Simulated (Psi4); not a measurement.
# C5H10 (1-pentene) at B2PLYP/6-31G(d) (density fitting for correlation, spherical functions)

Aim: the energy change on altering one bond length of C5H10 (1-pentene) at B2PLYP/6-31G* (density fitting for correlation, spherical functions), from 2 runs. The job is set up through a Python script.

The results are computed with Psi4 1.11.

## 1. Starting point

The species is C5H10 (15 atoms), meant as a singlet with charge 0. As SMILES, `C=CCCC`. The coordinates come from a PBE0-D4/def2-TZVP relaxation. This is one conformer, not always the lowest.

Bond lengths: C1–C2 1.326 Å, C2–C3 1.492 Å, C3–C4 1.529 Å, C4–C5 1.519 Å, C1–H6 1.084 Å, C1–H7 1.086 Å, C2–H8 1.090 Å, C3–H9 1.097 Å, C3–H10 1.095 Å, C4–H11 1.095 Å, C4–H12 1.096 Å, C5–H13 1.094 Å, C5–H14 1.092 Å, C5–H15 1.092 Å. Some angles: C1–C2–C3 125.5°, C2–C3–C4 113.0°, C3–C4–C5 113.2°, C1–C2–H8 118.8°, C3–C2–H8 115.7°, C2–C1–H6 121.7°, C2–C1–H7 121.3°, C2–C3–H9 108.9°, C2–C3–H10 109.6°, C4–C3–H9 108.6°.

## 2. A single-point energy at B2PLYP/6-31G(d) (density fitting for correlation, spherical functions)

The input, run.py:

```python
import psi4

psi4.set_memory('1600 MB')
psi4.set_num_threads(1)
psi4.core.set_output_file('c5h10.out', False)

molecule = psi4.geometry("""
C
C 1 1.325553
C 2 1.492027 1 125.47716
C 3 1.52928 2 113.01307 1 -119.8272
C 4 1.518528 3 113.18954 2 65.65208
H 1 1.083901 2 121.70444 3 179.91872
H 1 1.086003 6 116.9802 2 -179.72957
H 2 1.089913 1 118.80847 6 0.58626
H 3 1.096745 2 108.88402 8 -61.27557
H 3 1.095479 9 106.79334 2 118.23542
H 4 1.094605 5 109.73623 3 -121.66922
H 4 1.096119 11 106.13756 3 -117.16711
H 5 1.093913 4 110.92142 11 -61.46489
H 5 1.092458 13 107.38149 4 121.77006
H 5 1.092318 14 108.00929 13 -115.95771
symmetry c1
""")

options = {'basis': '6-31G*', 'puream': True, 'e_convergence': 1e-09, 'd_convergence': 1e-08, 'scf_type': 'pk', 'dft_radial_points': 99, 'dft_spherical_points': 590, 'num_frozen_docc': 5}
psi4.set_options(options)

E, wfn = psi4.energy("b2plyp", return_wfn=True)
print('E =', round(E, 9))
for k, v in sorted(psi4.core.scalar_variables().items()):
    print(f'{k:45s} {v:18.10f}')
```

Command:

```bash
python run.py
```

c5h10.out:

```text
=> Loading Basis Set <=

    Name: 6-31G*
    Role: ORBITAL
    Keyword: BASIS

         ---------------------------------------------------------
                                   SCF
                              RKS Reference
                        1 Threads,   1525 MiB Core
         ---------------------------------------------------------

  ==> Geometry <==

    Molecular point group: c1
    Full point group: C1

    Geometry (in Angstrom), charge = 0, multiplicity = 1:

       Center              X                  Y                   Z               Mass
    ------------   -----------------  -----------------  -----------------  -----------------
         C            0.785375220144     0.817659832108    -1.811806314080    12.000000000000
         C            0.785375220144     0.817659832108    -0.486253314080    12.000000000000
         C            0.785375220144    -0.397367791445     0.379686893285    12.000000000000
         C           -0.435736055021    -0.477904952726     1.296801028884    12.000000000000
         C           -1.740893281260    -0.653404614531     0.540698013226    12.000000000000
         H            0.784067054020     1.739809777133    -2.381437023745     1.007825032230
         H            0.791259303435    -0.110120656478    -2.376245202332     1.007825032230
         H            0.774248747860     1.772615426800     0.038957463942     1.007825032230
         H            1.689679872984    -0.391019471134     1.000204732438     1.007825032230
         H            0.837673876437    -1.294527642877    -0.246766050654     1.007825032230
         H           -0.297625280559    -1.310377906288     1.993991319686     1.007825032230
         H           -0.482135294049     0.429048812986     1.910607871172     1.007825032230
         H           -1.730362880699    -1.575343767242    -0.047997970225     1.007825032230
         H           -1.911963801422     0.174045709823    -0.151779654011     1.007825032230
         H           -2.592073578696    -0.703901944715     1.223413718351     1.007825032230

  Running in c1 symmetry.

  Rotational constants: A =      0.30568  B =      0.10145  C =      0.08636 [cm^-1]
  Rotational constants: A =   9163.94665  B =   3041.45676  C =   2588.99545 [MHz]
  Nuclear repulsion =  174.111517287445622

  Charge       = 0
  Multiplicity = 1
  Electrons    = 40
  Nalpha       = 20
  Nbeta        = 20

  ==> Algorithm <==

  SCF Algorithm Type is PK.
  DIIS enabled.
  MOM disabled.
  Fractional occupation disabled.
  Guess Type is SAD.
  Energy threshold   = 1.00e-09
  Density threshold  = 1.00e-08
  Integral threshold = 1.00e-12

  ==> Primary Basis <==

  Basis Set: 6-31G*
    Blend: 6-31G*
    Number of shells: 50
    Number of basis functions: 90
    Number of Cartesian functions: 95
    Spherical Harmonics?: true
    Max angular momentum: 2

  ==> DFT Potential <==

   => LibXC <=

    Version 7.1.2

   => Composite Functional: B2PLYP <=

    B2PLYP Double Hybrid Exchange-Correlation Functional

    Deriv               =              1
    GGA                 =           TRUE
    Meta                =          FALSE

    Exchange Hybrid     =           TRUE
    MP2 Hybrid          =           TRUE

   => Exchange Functionals <=

    0.4700     XC_GGA_X_B88

   => Exact (HF) Exchange <=

    0.5300               HF

   => Correlation Functionals <=

    0.7300     XC_GGA_C_LYP

   => MP2 Correlation <=

    0.2700       MP2

   => LibXC Density Thresholds  <==

    XC_GGA_C_LYP:  1.00E-14
    XC_GGA_X_B88:  1.00E-15

   => Molecular Quadrature <=

    Radial Scheme          =       TREUTLER
    Pruning Scheme         =           NONE
    Nuclear Scheme         =       TREUTLER

    Blocking Scheme        =         OCTREE
    BS radius alpha        =              1
    Pruning alpha          =              1
    Radial Points          =             99
    Spherical Points       =            590
    Total Points           =         813574
    Total Blocks           =           5620
    Max Points             =            256
    Max Functions          =             89
    Weights Tolerance      =       1.00E-15

  ==> Integral Setup <==

  Using in-core PK algorithm.
   Calculation information:
      Number of atoms:                  15
      Number of AO shells:              50
      Number of primitives:            115
      Number of atomic orbitals:        95
      Number of basis functions:        90

      Integral cutoff                 1.00e-12
      Number of threads:                 1

  Performing in-core PK
  Using 16773120 doubles for integral storage.
  We computed 757099 shell quartets total.
  Whereas there are 813450 unique shell quartets.

  ==> DiskJK: Disk-Based J/K Matrices <==

    J tasked:                  Yes
    K tasked:                  Yes
    wK tasked:                  No
    Memory [MiB]:              500
    Schwarz Cutoff:          1E-12

  Cached 33.3% of DFT collocation blocks in 0.578 [GiB].

  Minimum eigenvalue in the overlap matrix is 4.4589945405E-03.
  Reciprocal condition number of the overlap matrix is 8.1348371537E-04.
    Using symmetric orthogonalization.

  ==> Pre-Iterations <==

  SCF Guess: Superposition of Atomic Densities via on-the-fly atomic UHF (no occupation information).

   -------------------------
    Irrep   Nso     Nmo
   -------------------------
     A         90      90
   -------------------------
    Total      90      90
   -------------------------

  ==> Iterations <==

                        Total Energy        Delta E     RMS |[F,P]|

   @RKS iter SAD:  -195.20006770252778   -1.95200e+02   0.00000e+00
   @RKS iter   1:  -195.82266903095615   -6.22601e-01   6.99136e-03 ADIIS/DIIS
   @RKS iter   2:  -195.92182188438923   -9.91529e-02   5.48309e-03 ADIIS/DIIS
   @RKS iter   3:  -196.05134896680198   -1.29527e-01   4.53076e-04 ADIIS/DIIS
   @RKS iter   4:  -196.05194489890360   -5.95932e-04   2.77876e-04 ADIIS/DIIS
   @RKS iter   5:  -196.05226529508357   -3.20396e-04   5.46003e-05 DIIS
   @RKS iter   6:  -196.05227730734049   -1.20123e-05   1.04693e-05 DIIS
   @RKS iter   7:  -196.05227779217134   -4.84831e-07   3.09311e-06 DIIS
   @RKS iter   8:  -196.05227783476204   -4.25907e-08   4.66777e-07 DIIS
   @RKS iter   9:  -196.05227783588933   -1.12729e-09   1.45057e-07 DIIS
   @RKS iter  10:  -196.05227783598744   -9.81117e-11   5.00743e-08 DIIS
   @RKS iter  11:  -196.05227783600017   -1.27329e-11   1.02647e-08 DIIS
   @RKS iter  12:  -196.05227783600060   -4.26326e-13   1.89838e-09 DIIS
  Energy and wave function converged.

  ==> Post-Iterations <==

   Electrons on quadrature grid:
      Ntotal   =   40.0000117311 ; deviation = 1.173e-05

    Orbital Energies [Eh]
    ---------------------

    Doubly Occupied:

       1A    -10.615458     2A    -10.610326     3A    -10.608876
       4A    -10.603806     5A    -10.596034     6A     -0.923080
       7A     -0.859174     8A     -0.778443     9A     -0.682204
      10A     -0.632050    11A     -0.531666    12A     -0.523063
      13A     -0.505614    14A     -0.467538    15A     -0.447232
      16A     -0.411058    17A     -0.403061    18A     -0.388506
      19A     -0.380052    20A     -0.293930

    Virtual:

      21A      0.092653    22A      0.162179    23A      0.180489
      24A      0.192849    25A      0.209961    26A      0.224801
      27A      0.234668    28A      0.243948    29A      0.257074
      30A      0.262913    31A      0.265739    32A      0.304542
      33A      0.335288    34A      0.384769    35A      0.449716
      36A      0.575420    37A      0.596398    38A      0.601423
      39A      0.625920    40A      0.635850    41A      0.700904
      42A      0.733108    43A      0.754398    44A      0.773861
      45A      0.780588    46A      0.811760    47A      0.837825
      48A      0.906961    49A      0.928380    50A      0.962061
      51A      0.982148    52A      0.991180    53A      1.004974
      54A      1.028001    55A      1.053790    56A      1.057875
      57A      1.078555    58A      1.091145    59A      1.109580
      60A      1.142475    61A      1.204653    62A      1.294225
      63A      1.414477    64A      1.493113    65A      1.585194
      66A      1.598316    67A      1.680937    68A      1.738080
      69A      1.779288    70A      1.869967    71A      1.918055
      72A      2.024995    73A      2.052138    74A      2.101264
      75A      2.118830    76A      2.133253    77A      2.209332
      78A      2.279492    79A      2.319555    80A      2.368921
      81A      2.437739    82A      2.480481    83A      2.483772
      84A      2.562739    85A      2.649839    86A      2.665060
      87A      2.758753    88A      2.839201    89A      2.947909
      90A      3.049850

    Final Occupation by Irrep:
              A
    DOCC [    20 ]
    NA   [    20 ]
    NB   [    20 ]

  @RKS Final Energy:  -196.05227783600060

   => Energetics <=

    Nuclear Repulsion Energy =            174.1115172874456221
    One-Electron Energy =                -607.1667803032353277
    Two-Electron Energy =                 251.7952998169122338
    DFT Exchange-Correlation Energy =     -14.7923146371231216
    Empirical Dispersion Energy =           0.0000000000000000
    VV10 Nonlocal Energy =                  0.0000000000000000
    Total Energy =                       -196.0522778360005987

Computation Completed

Properties will be evaluated at   0.000000,   0.000000,   0.000000 [a0]

Properties computed using the SCF density matrix

 Multipole Moments:

 ------------------------------------------------------------------------------------
     Multipole            Electronic (a.u.)      Nuclear  (a.u.)        Total (a.u.)
 ------------------------------------------------------------------------------------

 L = 1.  Multiply by 2.5417464519 to convert [e a0] to [Debye]
 Dipole X            :          2.0094233           -2.0035898            0.0058336
 Dipole Y            :          1.1676418           -1.1903722           -0.0227304
 Dipole Z            :         -0.7827512            0.9027355            0.1199843
 Magnitude           :                                                    0.1222577

 ------------------------------------------------------------------------------------

	total time  =         39 seconds =       0.65 minutes

   => Loading Basis Set <=

    Name: (6-31G* AUX)
    Role: RIFIT
    Keyword: DF_BASIS_MP2

	 --------------------------------------------------------
	                          DF-MP2
	      2nd-Order Density-Fitted Moller-Plesset Theory
	              RMP2 Wavefunction,   1 Threads

	 --------------------------------------------------------

   => Auxiliary Basis Set <=

  Basis Set: (6-31G* AUX)
    Blend: CC-PVDZ-RI
    Number of shells: 150
    Number of basis functions: 420
    Number of Cartesian functions: 480
    Spherical Harmonics?: true
    Max angular momentum: 3

	 --------------------------------------------------------
	                 NBF =    90, NAUX =   420
	 --------------------------------------------------------
	   CLASS    FOCC     OCC    AOCC    AVIR     VIR    FVIR
	   PAIRS       5      20      15      70      70       0
	 --------------------------------------------------------

	-----------------------------------------------------------
	 ==================> DF-MP2 Energies <====================
	-----------------------------------------------------------
	 Reference Energy          =    -196.0522778360005987 [Eh]
	 Singles Energy            =      -0.0000000000000000 [Eh]
	 Same-Spin Energy          =      -0.1853041327418395 [Eh]
	 Opposite-Spin Energy      =      -0.5992055902996293 [Eh]
	 Correlation Energy        =      -0.7845097230414687 [Eh]
	 Total Energy              =    -196.8367875590420795 [Eh]
	-----------------------------------------------------------
	 ================> DF-SCS-MP2 Energies <==================
	-----------------------------------------------------------
	 SCS Same-Spin Scale       =       0.3333333333333333 [-]
	 SCS Opposite-Spin Scale   =       1.2000000000000000 [-]
	 SCS Same-Spin Energy      =      -0.0617680442472798 [Eh]
	 SCS Opposite-Spin Energy  =      -0.7190467083595551 [Eh]
	 SCS Correlation Energy    =      -0.7808147526068349 [Eh]
	 SCS Total Energy          =    -196.8330925886074283 [Eh]
	-----------------------------------------------------------

    B2PLYP Energy Summary
    ---------------------
    DFT Reference Energy                  =  -196.0522778360005987
    Scaled MP2 Correlation                =    -0.2118176252211966
    @Final double-hybrid DFT total energy =  -196.2640954612217854

	total time  =          1 seconds =       0.02 minutes
```

On the terminal:

```text
E = -196.264095461
B2PLYP DOUBLE-HYBRID CORRECTION ENERGY             -0.2118176252
B2PLYP TOTAL ENERGY                              -196.2640954612
CURRENT ENERGY                                   -196.2640954612
CURRENT REFERENCE ENERGY                         -196.0522778360
DD SOLVATION ENERGY                                 0.0000000000
DFT FUNCTIONAL TOTAL ENERGY                      -196.0522778360
DFT TOTAL ENERGY                                 -196.2640954612
DFT VV10 ENERGY                                     0.0000000000
DFT XC ENERGY                                     -14.7923146371
DOUBLE-HYBRID CORRECTION ENERGY                    -0.2118176252
GRID ELECTRONS ALPHA                               20.0000058656
GRID ELECTRONS BETA                                20.0000058656
GRID ELECTRONS TOTAL                               40.0000117311
NUCLEAR REPULSION ENERGY                          174.1115172874
ONE-ELECTRON ENERGY                              -607.1667803032
PCM POLARIZATION ENERGY                             0.0000000000
PE ENERGY                                           0.0000000000
SCF ITERATION ENERGY                             -196.0522778360
SCF ITERATIONS                                     12.0000000000
SCF TOTAL ENERGY                                 -196.0522778360
TWO-ELECTRON ENERGY                               251.7952998169
XC GRID RADIAL POINTS                              99.0000000000
XC GRID SPHERICAL POINTS                          590.0000000000
XC GRID TOTAL POINTS                           813574.0000000000
```

Wall time 42 s (1 thread of Intel Xeon Platinum 8259CL at 2.50GHz (Skylake/Cascade Lake), shared host); peak memory 1 GiB.

[end of part 1 of 2]
